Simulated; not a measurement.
The input (input.yaml):

```yaml
crystal:
  periodic: [false, false, false]
  atoms:
    - { symbol: B, position_ang: [0.0, 0.0, 0.0] }
    - { symbol: F, position_ang: [0.0, 0.0, 1.67] }
    - { symbol: Cl, position_ang: [1.6108, 0.0, -0.93] }
    - { symbol: H, position_ang: [-1.0305, 0.0, -0.595] }
    - { symbol: H, position_ang: [0.3178, 1.3778, 0.4698] }
    - { symbol: H, position_ang: [0.2504, 1.0858, 1.3144] }
basis:
  gaussian: { orbitals: def2-SVP }
hamiltonian:
  xc: lda
relax:
  f_tol: 0.15
  max_steps: 25
  restrain:
    - { distance: [0, 4], at: 2.39, k: 30.0 }
    - { distance: [5, 1], at: 2.12, k: 30.0 }
    - { distance: [0, 1], at: 1.32, k: 30.0 }
    - { distance: [5, 4], at: 0.66, k: 30.0 }
```

Run as:

```bash
$ dft run input.yaml --threads 1 --pin off --max-ram 2048MiB --backend cpu --events-out ev --progress --plain --runs-dir out
```

Hardware: 1 thread of Intel(R) Xeon(R) Platinum 8259CL CPU @ 2.50GHz (Skylake/Cascade Lake), on a shared host.

Problem. Roughly how long does this run take, and how much memory?

Solution. 15 s, with a peak of 0.14 GiB, for 9 ionic steps.
